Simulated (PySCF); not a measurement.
Run record: excited-state job, `C=C[C@@H]1CCP1`.

Computed with TDDFT PBE0/def2-SVPD, vertical, gas phase, core orbitals frozen in the response (PySCF 2.14.0, density-fitted response routines). Geometry: GFN2-xTB. The input is one job of a driver script: a line of settings, then coordinates in Å.

Command:
```bash
OMP_NUM_THREADS=1 python probes_run.py task.json out
```

Input:
```
{"job": {"kind": "uv", "xc": "PBE0", "basis": "def2-SVPD", "nstates": 8, "ntriplets": 3}, "charge": 0, "multiplicity": 1}
C      2.508906    -0.798131     0.337072
C      1.482267     0.007575     0.122797
C      0.064568    -0.404546     0.194729
C     -0.913988     0.187221    -0.835266
C     -2.097771     0.358693     0.121682
P     -0.970104     0.320066     1.621726
H      3.526140    -0.449439     0.289956
H      2.369719    -1.840849     0.570661
H      1.650150     1.054168    -0.102983
H     -0.020834    -1.494507     0.242082
H     -1.101757    -0.448670    -1.701884
H     -0.555006     1.154876    -1.189117
H     -2.749593    -0.516347     0.128353
H     -2.707574     1.251320    -0.005567
H     -0.489536     1.626559     1.414055
```

Output:
```
coarse grid: 12640 points
cycle   1  E = -536.5444580469  dE =  6.051e-01  |g| = 3.471e-01  |ddm| = 6.358e+00
cycle   2  E = -536.5352958458  dE =  9.162e-03  |g| = 3.966e-01  |ddm| = 1.532e+00
cycle   3  E = -536.5790534063  dE = -4.376e-02  |g| = 4.916e-02  |ddm| = 7.546e-01
cycle   4  E = -536.5796173058  dE = -5.639e-04  |g| = 2.446e-02  |ddm| = 1.725e-01
cycle   5  E = -536.5797666913  dE = -1.494e-04  |g| = 7.017e-03  |ddm| = 5.217e-02
cycle   6  E = -536.5797794241  dE = -1.273e-05  |g| = 2.273e-03  |ddm| = 1.807e-02
cycle   7  E = -536.5797807267  dE = -1.303e-06  |g| = 3.972e-04  |ddm| = 5.257e-03
final grid: 116320 points
cycle   8  E = -536.6485837478  dE = -3.686e-05  |g| = 7.946e-03  |ddm| = 1.701e-01
cycle   9  E = -536.6485711425  dE =  1.261e-05  |g| = 1.033e-02  |ddm| = 3.339e-02
cycle  10  E = -536.6486009721  dE = -2.983e-05  |g| = 1.178e-03  |ddm| = 1.991e-02
cycle  11  E = -536.6486013384  dE = -3.663e-07  |g| = 2.822e-04  |ddm| = 3.087e-03
cycle  12  E = -536.6486013576  dE = -1.922e-08  |g| = 1.083e-04  |ddm| = 7.718e-04
cycle  13  E = -536.6486013606  dE = -2.966e-09  |g| = 2.830e-05  |ddm| = 2.677e-04
cycle  14  E = -536.6486013608  dE = -2.171e-10  |g| = 5.291e-06  |ddm| = 7.981e-05
converged SCF energy = -536.6486013608

Static polarisability (au): isotropic 85.908, principal 70.474 79.295 107.955

Singlet excitations
state   eV       nm        f      main configurations
  1   5.4945    225.7   0.14251   H->L 0.81, H->L+1 0.13
  2   5.8298    212.7   0.03872   H->L+1 0.83, H->L 0.11
  3   6.2136    199.5   0.02962   H->L+2 0.95
  4   6.5272    190.0   0.07254   H-1->L 0.64, H-1->L+1 0.20
  5   6.7069    184.9   0.00594   H->L+3 0.97
  6   6.9225    179.1   0.21676   H-1->L+1 0.46, H->L+4 0.24, H-1->L 0.16
  7   7.0557    175.7   0.07561   H->L+4 0.57, H-1->L+1 0.20, H-1->L+2 0.13
  8   7.2224    171.7   0.03681   H-1->L+2 0.67, H-2->L 0.11

Triplet excitations (Tamm-Dancoff, eV): 4.0948 4.5838 5.2734
```

The SCF starts on a coarse grid where the log names one; the energy can jump when the final grid takes over, and dE then counts from the start density on the new grid. H and L stand for HOMO and LUMO; the number after each pair is its weight.

Q: Which computed singlet has the largest oscillator strength, and what do all of them sum to?

A: State 6 at 6.92 eV (179 nm), f = 0.217; the 8 states sum to 0.619.

Summary of the converged run: HOMO -6.62 eV, LUMO -0.15 eV; lowest singlet 5.49 eV; lowest triplet 4.09 eV (Tamm–Dancoff); mean polarisability 85.9 au.

Q: Estimate the wall time. Hardware: one thread of an Arm Neoverse V1, shared host with 32 logical CPUs at a one-minute load of 19. And the peak memory of the process?

A: About 33 s, with 0.79 GiB resident at the peak, the Python interpreter and its libraries included.

One conformer stands for the species.
Labels such as C1 count atoms from 1, the log's own numbers from 0.
